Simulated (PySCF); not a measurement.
Point groups of optimised structures. Theory: PBE0-D3(BJ)/def2-SVP geometry optimisation, gas phase (PySCF 2.14.0). The symmetry is that of the one conformer found, every atom within 0.08 Å of its image; none is proved a minimum here.

(1) `[H][Ge]([H])([C]#N)[C]#N` (Ge(CN)2H2): symmetry, top, dipole?

(2) `[NH3+:1][BH2-:2][I:3]`: symmetry, top, dipole?

(3) What symmetry has `[OH:1][B:2]([OH:3])[c:4]1[cH:5][cH:6][c:7]([F:8])[cH:9][cH:10]1` with H–O1–B2–O3 0°, O1–B2–O3–H 0°?

(4) Point group, rotor type and polarity of nitrosyl chloride, `O=NCl`?

(5) `[Cl:1][C:2]([Cl:3])([Cl:4])[Cl:5]`: symmetry, top, dipole?

Results:

(1) C2v; asymmetric top; symmetry number 2; 4 operations, which sort the 7 atoms into 4 sets; dipole 3.99 D, along b, the twofold axis; A, B, C = 6101, 2180, 1641 MHz.

(2) Cs; near-prolate asymmetric top; symmetry number 1; 2 operations, which sort the 8 atoms into 6 sets; dipole 6.74 D, in the ab plane, which is the mirror; A, B, C = 24452, 2772, 2579 MHz; heavy atoms equivalent by symmetry: none.

(3) C2v; near-prolate asymmetric top; symmetry number 2; 4 operations, which sort the 16 atoms into 10 sets; dipole 3.99 D, along a, the twofold axis; heavy atoms equivalent by symmetry: O1/O3, C5/C10, C6/C9.

(4) Cs; near-prolate asymmetric top; symmetry number 1; 2 operations, which sort the 3 atoms into 3 sets; dipole 1.66 D, in the ab plane, which is the mirror.

(5) Td; spherical top; symmetry number 12; 24 operations, which sort the 5 atoms into 2 sets; dipole forbidden by symmetry (computed 0.01 D); heavy atoms equivalent by symmetry: Cl1/Cl3/Cl4/Cl5.

Timing: 5 timed runs behind this (PBE0-D3(BJ)/def2-SVP geometry optimisation; inputs of 3 to 16 atoms) took 3.6 to 53 s of wall time each (median 12 s), on one thread of various Arm Neoverse and Intel Xeon processors (where recorded). Some hosts were shared with other jobs.
